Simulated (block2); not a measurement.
# DMRG/STO-3G run of BF2 (SMILES F[B]F)

What is the energy change on altering one bond length of BF2 at DMRG/STO-3G? Input form: a Python script.

The results are computed with block2 0.5.4.

4 further runs of the same task are left out: 4 set aside as unsound or not needed. Runs told in other sessions of the task aren't counted.

## 1. Starting point

The species is BF2 (3 atoms), meant as a doublet with charge 0. SMILES: `F[B]F`. The shape is that of a PBE0-D4/def2-TZVP optimisation.

Bond lengths: F1–B2 1.306 Å, B2–F3 1.306 Å. Angles: F1–B2–F3 121.1°.

## 2. A single-point energy at DMRG/STO-3G

The input, job.py:

```python
import numpy as np
from pyscf import cc, dft, gto, mcscf, mp, scf
from pyblock2._pyscf.ao2mo import integrals as itg
from pyblock2.driver.core import DMRGDriver, SymmetryTypes

mol = gto.M(atom="""
F
B 1 1.306127
F 2 1.306177 1 121.13842
""", basis="sto-3g", charge=0, spin=1, verbose=3)
print("nao                            = %d" % (mol.nao))
mf = scf.ROHF(mol)
mf.conv_tol = 1e-10
mf.max_cycle = 200
mf.kernel()
if not mf.converged:
    mf = mf.newton().run(mf.mo_coeff, mf.mo_occ)
print("E(HF)                          = %.10f" % (mf.e_tot))
# MP2, CCSD and CCSD(T) with the same frozen core
ref = scf.UHF(mol).run(mf.make_rdm1(), conv_tol=1e-10)
pt = mp.MP2(ref, frozen=3).run()
mycc = cc.CCSD(ref, frozen=3)
mycc.max_cycle = 150
mycc.kernel()
print(f"MP2 total energy               = {pt.e_tot:.10f}")
if mycc.converged:
    print("E(CCSD)                        = %.10f" % (mycc.e_tot))
    print(f"E(CCSD(T))                     = {mycc.e_tot + mycc.ccsd_t():.10f}")
# a few density functionals on the same geometry and basis
ks = dft.UKS(mol, xc="tpss").set(conv_tol=1e-9, verbose=3).run(mf.make_rdm1())
if ks.converged:
    print("E(TPSS)                        = %.8f" % (ks.e_tot))
ks = dft.UKS(mol, xc="hse06").set(conv_tol=1e-9, verbose=3).run(mf.make_rdm1())
if ks.converged:
    print(f"E(HSE06)                       = {ks.e_tot:.8f}")
ks = dft.UKS(mol, xc="lda,vwn5").set(conv_tol=1e-9, verbose=3).run(mf.make_rdm1())
if ks.converged:
    print("E(SVWN5)                       = %.8f" % (ks.e_tot))
ks = dft.UKS(mol, xc="tpssh").set(conv_tol=1e-9, verbose=3).run(mf.make_rdm1())
if ks.converged:
    print(f"E(TPSSh)                       = {ks.e_tot:.8f}")
ks = dft.UKS(mol, xc="m06l").set(conv_tol=1e-9, verbose=3).run(mf.make_rdm1())
if ks.converged:
    print(f"E(M06-L)                       = {ks.e_tot:.8f}")
# rotate to MP2 natural orbitals
occ_no, mo = mcscf.addons.make_natural_orbitals(mp.MP2(mf.to_uhf(), frozen=3).run())
mf.mo_coeff = mo
ncas, n_elec, spin, ecore, h1e, g2e, orb_sym = itg.get_rhf_integrals(mf, ncore=3, ncas=12, pg_symm=False, g2e_symm=1)
drv = DMRGDriver(scratch="./tmp", symm_type=SymmetryTypes.SU2, stack_mem=1500 << 20, n_threads=1)
# order the orbitals along the chain
idx = drv.orbital_reordering(h1e, g2e, method="fiedler")
print("orbital order:", idx.tolist())
h1e = h1e[np.ix_(idx, idx)]
g2e = g2e[np.ix_(idx, idx, idx, idx)]
orb_sym = np.array(orb_sym)[idx]
drv.initialize_system(n_sites=ncas, n_elec=n_elec, spin=spin, orb_sym=orb_sym)
mpo = drv.get_qc_mpo(h1e=h1e, g2e=g2e, ecore=ecore, iprint=1)
mps = drv.get_random_mps(tag="GS", bond_dim=50, nroots=1)
bond_dims = [50] * 4 + [75] * 3 + [100] * 4
noises = [0.0001] * 4 + [0.0001] * 3 + [1e-05] * 4 + [0]
thrds = [1e-09] * 11
e = drv.dmrg(mpo, mps, n_sweeps=17, tol=1e-06, bond_dims=bond_dims, noises=noises, thrds=thrds, iprint=2)
ms, dws, es = drv.get_dmrg_results()
print("discarded weight               = %.3e" % (dws[-1]))
print("final energy                   = %.10f" % (e))
dm1 = drv.get_1pdm(mps)
print("NOONs                          =", np.round(np.linalg.eigvalsh(dm1)[::-1], 5).tolist())
c_act = mf.mo_coeff[:, 3:15][:, idx]
dm_ao = c_act @ dm1 @ c_act.T + 2 * mf.mo_coeff[:, :3] @ mf.mo_coeff[:, :3].T
print("dipole / D                     =", np.round(scf.hf.dip_moment(mol, dm_ao, verbose=0), 4).tolist())
print("largest bipartite entropy      = %.4f" % (max(drv.get_bipartite_entanglement(mps))))
# exact diagonalisation in the same space
ci = mcscf.CASCI(mf, 12, (9, 8))
ci.fix_spin_(ss=0.75)
ci.fcisolver.conv_tol = 1e-10
ci.fcisolver.max_cycle = 200
ci.kernel()
print(f"E(FCI)                         = {ci.e_tot:.10f}")
```

Run with:

```bash
$ python job.py
```

The log of the run:

```text
nao                            = 15
converged SCF energy = -220.477509683414
E(HF)                          = -220.4775096834
converged SCF energy = -220.478439227287  <S^2> = 0.75357583  2S+1 = 2.0035726
E(UMP2) = -220.5500561529  E_corr = -0.0716169256123743
E(SCS-UMP2) = -220.548777763561  E_corr = -0.0703385362738749
E(UCCSD) = -220.5609856987024  E_corr = -0.08254647141515045
MP2 total energy               = -220.5500561529
E(CCSD)                        = -220.5609856987
UCCSD(T) correction = -0.00776890852479402
E(CCSD(T))                     = -220.5687546072
converged SCF energy = -221.388423475566  <S^2> = 0.75234831  2S+1 = 2.0023469
E(TPSS)                        = -221.38842348
converged SCF energy = -221.170503727432  <S^2> = 0.75224381  2S+1 = 2.0022426
E(HSE06)                       = -221.17050373
converged SCF energy = -219.767967828139  <S^2> = 0.75158115  2S+1 = 2.0015805
E(SVWN5)                       = -219.76796783
converged SCF energy = -221.376404962978  <S^2> = 0.7524432  2S+1 = 2.0024417
E(TPSSh)                       = -221.37640496
converged SCF energy = -221.341178977709  <S^2> = 0.75181579  2S+1 = 2.001815
E(M06-L)                       = -221.34117898
E(UMP2) = -220.548941054196  E_corr = -0.0714313707821195
E(SCS-UMP2) = -220.547595658821  E_corr = -0.0700859754066664
orbital order: [8, 11, 10, 4, 7, 9, 2, 3, 1, 0, 5, 6]
integral symmetrize error =  0.0
integral cutoff error =  0.0
mpo terms =      12219

Build MPO | Nsites =    12 | Nterms =      12219 | Algorithm = FastBIP | Cutoff = 1.00e-20
 Site =     0 /    12 .. Mmpo =    14 DW = 0.00e+00 NNZ =       14 SPT = 0.0000 Tmvc = 0.001 T = 0.002
 Site =     1 /    12 .. Mmpo =    46 DW = 0.00e+00 NNZ =      205 SPT = 0.6817 Tmvc = 0.001 T = 0.002
 Site =     2 /    12 .. Mmpo =    68 DW = 0.00e+00 NNZ =      417 SPT = 0.8667 Tmvc = 0.001 T = 0.002
 Site =     3 /    12 .. Mmpo =    98 DW = 0.00e+00 NNZ =      709 SPT = 0.8936 Tmvc = 0.001 T = 0.003
 Site =     4 /    12 .. Mmpo =   136 DW = 0.00e+00 NNZ =     1026 SPT = 0.9230 Tmvc = 0.001 T = 0.003
 Site =     5 /    12 .. Mmpo =   182 DW = 0.00e+00 NNZ =     1323 SPT = 0.9465 Tmvc = 0.001 T = 0.003
 Site =     6 /    12 .. Mmpo =   136 DW = 0.00e+00 NNZ =     5360 SPT = 0.7835 Tmvc = 0.001 T = 0.006
 Site =     7 /    12 .. Mmpo =    98 DW = 0.00e+00 NNZ =     1043 SPT = 0.9217 Tmvc = 0.000 T = 0.002
 Site =     8 /    12 .. Mmpo =    68 DW = 0.00e+00 NNZ =      718 SPT = 0.8923 Tmvc = 0.000 T = 0.001
 Site =     9 /    12 .. Mmpo =    46 DW = 0.00e+00 NNZ =      422 SPT = 0.8651 Tmvc = 0.000 T = 0.001
 Site =    10 /    12 .. Mmpo =    14 DW = 0.00e+00 NNZ =      188 SPT = 0.7081 Tmvc = 0.000 T = 0.000
 Site =    11 /    12 .. Mmpo =     1 DW = 0.00e+00 NNZ =       14 SPT = 0.0000 Tmvc = 0.000 T = 0.000
Ttotal =      0.026 Tmvc-total = 0.006 MPO bond dimension =   182 MaxDW = 0.00e+00
NNZ =        11439 SIZE =        97060 SPT = 0.8821

Rank =     0 Ttotal =      0.027 MPO method = FastBipartite bond dimension =     182 NNZ =        11439 SIZE =        97060 SPT = 0.8821
Environment initialization | Nsites =    12 | Center =     0
 INIT-R <-- Site =    9 ..  Bmem =   200 B Rmem =   200 B T = 0.00
 INIT-R <-- Site =    8 ..  Bmem = 5.88 KB Rmem = 5.88 KB T = 0.00
 INIT-R <-- Site =    7 ..  Bmem = 83.8 KB Rmem = 83.8 KB T = 0.00
 INIT-R <-- Site =    6 ..  Bmem = 1.29 MB Rmem =  232 KB T = 0.01
 INIT-R <-- Site =    5 ..  Bmem = 3.80 MB Rmem =  343 KB T = 0.01
 INIT-R <-- Site =    4 ..  Bmem = 5.72 MB Rmem =  485 KB T = 0.09
 INIT-R <-- Site =    3 ..  Bmem = 4.68 MB Rmem =  309 KB T = 0.03
 INIT-R <-- Site =    2 ..  Bmem = 2.97 MB Rmem =  218 KB T = 0.02
 INIT-R <-- Site =    1 ..  Bmem = 2.07 MB Rmem =  164 KB T = 0.02
 INIT-R <-- Site =    0 ..  Bmem = 1.57 MB Rmem = 95.5 KB T = 0.01
Time init sweep =        0.198 | MaxBmem = 5.72 MB | MaxRmem =  485 KB
 | Tread = 0.000 | Twrite = 0.004 | Tfpread = 0.000 | Tfpwrite = 0.002 | data = 1.89 MB | cpsd = 1.56 MB | Tasync = 0.000

[... 3 lines left out ...]
 --> Site =    2-   3 .. Mmps =   50 Ndav =  18 E =   -220.0258301260 Error = 8.50e-10 FLOPS = 1.01e+09 Tdav = 0.00 T = 0.02
[... 3 lines left out ...]
 --> Site =    6-   7 .. Mmps =   50 Ndav =   9 E =   -220.5262108504 Error = 3.97e-08 FLOPS = 5.40e+09 Tdav = 0.01 T = 0.06
[... 3 lines left out ...]
 --> Site =   10-  11 .. Mmps =   14 Ndav =   1 E =   -220.5373356181 Error = 1.25e-20 FLOPS = 6.57e+08 Tdav = 0.00 T = 0.00
[... 12 lines left out ...]
 <-- Site =    7-   8 .. Mmps =   50 Ndav =   3 E =   -220.5373356816 Error = 7.52e-10 FLOPS = 4.39e+09 Tdav = 0.00 T = 0.02
[... 3 lines left out ...]
 <-- Site =    3-   4 .. Mmps =   50 Ndav =  12 E =   -220.5685427656 Error = 5.44e-05 FLOPS = 1.01e+10 Tdav = 0.02 T = 0.04
[... 12 lines left out ...]
 --> Site =    0-   1 .. Mmps =    4 Ndav =   1 E =   -220.5684796485 Error = 0.00e+00 FLOPS = 7.21e+08 Tdav = 0.00 T = 0.00
[... 3 lines left out ...]
 --> Site =    4-   5 .. Mmps =   50 Ndav =   8 E =   -220.5685867338 Error = 5.07e-06 FLOPS = 1.19e+10 Tdav = 0.02 T = 0.04
[... 3 lines left out ...]
 --> Site =    8-   9 .. Mmps =   50 Ndav =   1 E =   -220.5688754110 Error = 2.43e-09 FLOPS = 2.01e+09 Tdav = 0.00 T = 0.01
[... 12 lines left out ...]
 <-- Site =    9-  10 .. Mmps =   10 Ndav =   1 E =   -220.5688754108 Error = 0.00e+00 FLOPS = 1.45e+09 Tdav = 0.00 T = 0.00
[... 3 lines left out ...]
 <-- Site =    5-   6 .. Mmps =   50 Ndav =   8 E =   -220.5689605359 Error = 1.79e-05 FLOPS = 9.95e+09 Tdav = 0.02 T = 0.09
[... 3 lines left out ...]
 <-- Site =    1-   2 .. Mmps =   50 Ndav =   3 E =   -220.5688728078 Error = 7.04e-08 FLOPS = 2.93e+09 Tdav = 0.00 T = 0.01
[... 12 lines left out ...]
 --> Site =    2-   3 .. Mmps =   56 Ndav =   5 E =   -220.5688865857 Error = 0.00e+00 FLOPS = 5.31e+09 Tdav = 0.00 T = 0.01
[... 3 lines left out ...]
 --> Site =    6-   7 .. Mmps =   75 Ndav =   7 E =   -220.5691614867 Error = 2.28e-07 FLOPS = 9.43e+09 Tdav = 0.01 T = 0.10
[... 3 lines left out ...]
 --> Site =   10-  11 .. Mmps =   16 Ndav =   1 E =   -220.5691612398 Error = 4.41e-21 FLOPS = 9.12e+08 Tdav = 0.00 T = 0.00
[... 12 lines left out ...]
 <-- Site =    7-   8 .. Mmps =   75 Ndav =   2 E =   -220.5691612532 Error = 5.59e-14 FLOPS = 4.98e+09 Tdav = 0.00 T = 0.03
[... 3 lines left out ...]
 <-- Site =    3-   4 .. Mmps =   75 Ndav =   7 E =   -220.5692290149 Error = 1.56e-05 FLOPS = 1.18e+10 Tdav = 0.02 T = 0.05
[... 12 lines left out ...]
 --> Site =    0-   1 .. Mmps =    4 Ndav =   1 E =   -220.5691743490 Error = 0.00e+00 FLOPS = 8.31e+08 Tdav = 0.00 T = 0.00
[... 3 lines left out ...]
 --> Site =    4-   5 .. Mmps =   75 Ndav =   6 E =   -220.5691889012 Error = 2.41e-06 FLOPS = 1.22e+10 Tdav = 0.03 T = 0.07
[... 3 lines left out ...]
 --> Site =    8-   9 .. Mmps =   75 Ndav =   1 E =   -220.5691805373 Error = 3.87e-10 FLOPS = 2.79e+09 Tdav = 0.00 T = 0.01
[... 12 lines left out ...]
 <-- Site =    9-  10 .. Mmps =   10 Ndav =   1 E =   -220.5691805373 Error = 0.00e+00 FLOPS = 1.47e+09 Tdav = 0.00 T = 0.01
[... 3 lines left out ...]
 <-- Site =    5-   6 .. Mmps =  100 Ndav =   7 E =   -220.5692111246 Error = 6.83e-07 FLOPS = 1.17e+10 Tdav = 0.06 T = 0.19
[... 3 lines left out ...]
 <-- Site =    1-   2 .. Mmps =  100 Ndav =   1 E =   -220.5692647834 Error = 8.59e-11 FLOPS = 2.78e+09 Tdav = 0.00 T = 0.01
[... 12 lines left out ...]
 --> Site =    2-   3 .. Mmps =   56 Ndav =   1 E =   -220.5692647834 Error = 0.00e+00 FLOPS = 4.38e+09 Tdav = 0.00 T = 0.02
[... 2 lines left out ...]
 --> Site =    5-   6 .. Mmps =  100 Ndav =   6 E =   -220.5692777293 Error = 2.08e-06 FLOPS = 1.43e+10 Tdav = 0.07 T = 0.20
 --> Site =    6-   7 .. Mmps =  100 Ndav =   5 E =   -220.5692706769 Error = 2.12e-08 FLOPS = 9.65e+09 Tdav = 0.02 T = 0.14
 --> Site =    7-   8 .. Mmps =  100 Ndav =   2 E =   -220.5692706536 Error = 8.18e-10 FLOPS = 5.75e+09 Tdav = 0.00 T = 0.04
 --> Site =    8-   9 .. Mmps =  100 Ndav =   2 E =   -220.5692706572 Error = 1.22e-11 FLOPS = 3.25e+09 Tdav = 0.00 T = 0.02
 --> Site =    9-  10 .. Mmps =   69 Ndav =   1 E =   -220.5692706572 Error = 5.39e-21 FLOPS = 1.36e+09 Tdav = 0.00 T = 0.01
 --> Site =   10-  11 .. Mmps =   17 Ndav =   1 E =   -220.5692706572 Error = 1.29e-23 FLOPS = 7.54e+08 Tdav = 0.00 T = 0.00
[... 8 lines left out ...]
Sweep =    9 | Direction = backward | Bond dimension =  100 | Noise =  1.00e-05 | Dav threshold =  1.00e-09
 <-- Site =   10-  11 .. Mmps =    3 Ndav =   1 E =   -220.5692706572 Error = 0.00e+00 FLOPS = 8.14e+08 Tdav = 0.00 T = 0.00
 <-- Site =    9-  10 .. Mmps =   10 Ndav =   1 E =   -220.5692706572 Error = 0.00e+00 FLOPS = 1.38e+09 Tdav = 0.00 T = 0.01
 <-- Site =    8-   9 .. Mmps =   31 Ndav =   1 E =   -220.5692706572 Error = 0.00e+00 FLOPS = 2.16e+09 Tdav = 0.00 T = 0.02
 <-- Site =    7-   8 .. Mmps =   80 Ndav =   2 E =   -220.5692706585 Error = 0.00e+00 FLOPS = 5.20e+09 Tdav = 0.01 T = 0.03
 <-- Site =    6-   7 .. Mmps =  100 Ndav =   3 E =   -220.5692706819 Error = 8.95e-10 FLOPS = 9.49e+09 Tdav = 0.01 T = 0.12
 <-- Site =    5-   6 .. Mmps =  100 Ndav =   6 E =   -220.5692795605 Error = 1.66e-06 FLOPS = 1.46e+10 Tdav = 0.07 T = 0.21
 <-- Site =    4-   5 .. Mmps =  100 Ndav =   5 E =   -220.5692742238 Error = 5.58e-07 FLOPS = 1.43e+10 Tdav = 0.05 T = 0.12
 <-- Site =    3-   4 .. Mmps =  100 Ndav =   6 E =   -220.5692851652 Error = 3.67e-06 FLOPS = 1.06e+10 Tdav = 0.02 T = 0.07
 <-- Site =    2-   3 .. Mmps =  100 Ndav =   4 E =   -220.5692706459 Error = 1.67e-08 FLOPS = 6.00e+09 Tdav = 0.01 T = 0.03
 <-- Site =    1-   2 .. Mmps =  100 Ndav =   1 E =   -220.5692706459 Error = 8.56e-11 FLOPS = 1.96e+09 Tdav = 0.00 T = 0.02
 <-- Site =    0-   1 .. Mmps =   28 Ndav =   1 E =   -220.5692706459 Error = 5.64e-21 FLOPS = 1.08e+09 Tdav = 0.00 T = 0.01
Time elapsed =      4.401 | E =    -220.5692851652 | DE = -6.00e-06 | DW = 3.67049e-06
Time sweep =        0.633 | 2.11 GFLOP/SWP
 | Dmem = 2.26 MB (8%) | Imem = 84.7 KB (97%) | Hmem = 45.0 MB | Wmem = 94.6 KB | Pmem = 878 KB
 | Tread = 0.008 | Twrite = 0.011 | Tfpread = 0.008 | Tfpwrite = 0.010 | Tmporead = 0.000
 | data = 7.86 MB | cpsd = 6.08 MB | Tasync = 0.000
 | Trot = 0.020 | Tctr = 0.000 | Tint = 0.000 | Tmid = 0.000 | Tdctr = 0.001 | Tdiag = 0.005 | Tinfo = 0.003
 | Teff = 0.373 | Tprt = 0.027 | Teig = 0.177 | Tblk = 0.596 | Tmve = 0.037 | Tdm = 0.002 | Tsplt = 0.007 | Tsvd = 0.000 | Torth = 0.000

Sweep =   10 | Direction =  forward | Bond dimension =  100 | Noise =  1.00e-05 | Dav threshold =  1.00e-09
 --> Site =    0-   1 .. Mmps =    4 Ndav =   1 E =   -220.5692706459 Error = 0.00e+00 FLOPS = 1.18e+09 Tdav = 0.00 T = 0.00
 --> Site =    1-   2 .. Mmps =   15 Ndav =   1 E =   -220.5692706459 Error = 0.00e+00 FLOPS = 1.85e+09 Tdav = 0.00 T = 0.01
 --> Site =    2-   3 .. Mmps =   56 Ndav =   1 E =   -220.5692706459 Error = 0.00e+00 FLOPS = 4.30e+09 Tdav = 0.00 T = 0.02
 --> Site =    3-   4 .. Mmps =  100 Ndav =   6 E =   -220.5692851652 Error = 3.24e-06 FLOPS = 1.05e+10 Tdav = 0.03 T = 0.06
 --> Site =    4-   5 .. Mmps =  100 Ndav =   5 E =   -220.5692742685 Error = 5.54e-07 FLOPS = 1.34e+10 Tdav = 0.06 T = 0.11
 --> Site =    5-   6 .. Mmps =  100 Ndav =   6 E =   -220.5692803675 Error = 2.24e-06 FLOPS = 1.39e+10 Tdav = 0.08 T = 0.21
 --> Site =    6-   7 .. Mmps =  100 Ndav =   4 E =   -220.5692710705 Error = 2.15e-08 FLOPS = 9.09e+09 Tdav = 0.02 T = 0.14
 --> Site =    7-   8 .. Mmps =  100 Ndav =   2 E =   -220.5692710455 Error = 8.24e-10 FLOPS = 5.48e+09 Tdav = 0.00 T = 0.04
 --> Site =    8-   9 .. Mmps =  100 Ndav =   1 E =   -220.5692710451 Error = 1.39e-11 FLOPS = 2.66e+09 Tdav = 0.00 T = 0.02
 --> Site =    9-  10 .. Mmps =   67 Ndav =   1 E =   -220.5692710451 Error = 2.00e-20 FLOPS = 1.53e+09 Tdav = 0.00 T = 0.01
 --> Site =   10-  11 .. Mmps =   16 Ndav =   1 E =   -220.5692710451 Error = 9.42e-21 FLOPS = 7.33e+08 Tdav = 0.00 T = 0.00
Time elapsed =      5.039 | E =    -220.5692851652 | DE = -2.37e-12 | DW = 3.24347e-06
Time sweep =        0.638 | 2.13 GFLOP/SWP
 | Dmem = 2.26 MB (8%) | Imem = 84.7 KB (97%) | Hmem = 45.0 MB | Wmem = 94.6 KB | Pmem = 878 KB
 | Tread = 0.015 | Twrite = 0.011 | Tfpread = 0.014 | Tfpwrite = 0.010 | Tmporead = 0.000
 | data = 8.07 MB | cpsd = 6.17 MB | Tasync = 0.000
 | Trot = 0.020 | Tctr = 0.000 | Tint = 0.000 | Tmid = 0.000 | Tdctr = 0.008 | Tdiag = 0.005 | Tinfo = 0.004
 | Teff = 0.373 | Tprt = 0.022 | Teig = 0.186 | Tblk = 0.598 | Tmve = 0.039 | Tdm = 0.002 | Tsplt = 0.007 | Tsvd = 0.000 | Torth = 0.000

Sweep =   11 | Direction = backward | Bond dimension =  100 | Noise =  0.00e+00 | Dav threshold =  1.00e-07
 <-- Site =   10-  11 .. Mmps =    3 Ndav =   1 E =   -220.5692710451 Error = 0.00e+00 FLOPS = 9.58e+08 Tdav = 0.00 T = 0.00
 <-- Site =    9-  10 .. Mmps =   10 Ndav =   1 E =   -220.5692710451 Error = 0.00e+00 FLOPS = 2.11e+09 Tdav = 0.00 T = 0.01
 <-- Site =    8-   9 .. Mmps =   31 Ndav =   1 E =   -220.5692710451 Error = 0.00e+00 FLOPS = 2.40e+09 Tdav = 0.00 T = 0.02
 <-- Site =    7-   8 .. Mmps =   58 Ndav =   1 E =   -220.5692710451 Error = 4.77e-23 FLOPS = 5.00e+09 Tdav = 0.00 T = 0.03
 <-- Site =    6-   7 .. Mmps =   96 Ndav =   2 E =   -220.5692710699 Error = 3.60e-22 FLOPS = 8.32e+09 Tdav = 0.01 T = 0.12
 <-- Site =    5-   6 .. Mmps =  100 Ndav =   4 E =   -220.5692803214 Error = 1.73e-06 FLOPS = 1.50e+10 Tdav = 0.05 T = 0.18
 <-- Site =    4-   5 .. Mmps =  100 Ndav =   3 E =   -220.5692743726 Error = 4.13e-07 FLOPS = 1.46e+10 Tdav = 0.03 T = 0.09
 <-- Site =    3-   4 .. Mmps =  100 Ndav =   4 E =   -220.5692856335 Error = 2.94e-06 FLOPS = 1.04e+10 Tdav = 0.02 T = 0.05
 <-- Site =    2-   3 .. Mmps =   73 Ndav =   2 E =   -220.5692733151 Error = 1.12e-19 FLOPS = 4.75e+09 Tdav = 0.00 T = 0.03
 <-- Site =    1-   2 .. Mmps =   36 Ndav =   1 E =   -220.5692733151 Error = 7.56e-20 FLOPS = 2.01e+09 Tdav = 0.00 T = 0.01
 <-- Site =    0-   1 .. Mmps =   10 Ndav =   1 E =   -220.5692733151 Error = 1.01e-20 FLOPS = 4.00e+08 Tdav = 0.00 T = 0.00
Time elapsed =      5.576 | E =    -220.5692856335 | DE = -4.68e-07 | DW = 2.94130e-06
Time sweep =        0.537 | 1.34 GFLOP/SWP
 | Dmem = 2.26 MB (8%) | Imem = 84.7 KB (97%) | Hmem = 43.3 MB | Wmem = 94.6 KB | Pmem = 0 B
 | Tread = 0.008 | Twrite = 0.010 | Tfpread = 0.008 | Tfpwrite = 0.009 | Tmporead = 0.000
 | data = 6.79 MB | cpsd = 5.05 MB | Tasync = 0.000
 | Trot = 0.020 | Tctr = 0.000 | Tint = 0.000 | Tmid = 0.000 | Tdctr = 0.001 | Tdiag = 0.005 | Tinfo = 0.003
 | Teff = 0.373 | Tprt = 0.000 | Teig = 0.113 | Tblk = 0.500 | Tmve = 0.036 | Tdm = 0.000 | Tsplt = 0.005 | Tsvd = 0.000 | Torth = 0.000

discarded weight               = 2.941e-06
final energy                   = -220.5692856335
NOONs                          = [1.99957, 1.99943, 1.99207, 1.99077, 1.98054, 1.97821, 1.97709, 1.9757, 1.00717, 0.04862, 0.02889, 0.02192]
dipole / D                     = [-0.0372, -0.0, 0.0657]
largest bipartite entropy      = 0.3357
CASCI E = -220.569303075510  E(CI) = -77.9538239902669  S^2 = 0.7500000
E(FCI)                         = -220.5693030755
```

It took 13 s on 1 thread of Intel Xeon 6975P-C (Granite Rapids), shared host; peak memory 0.32 GiB.

[end of part 1 of 2]
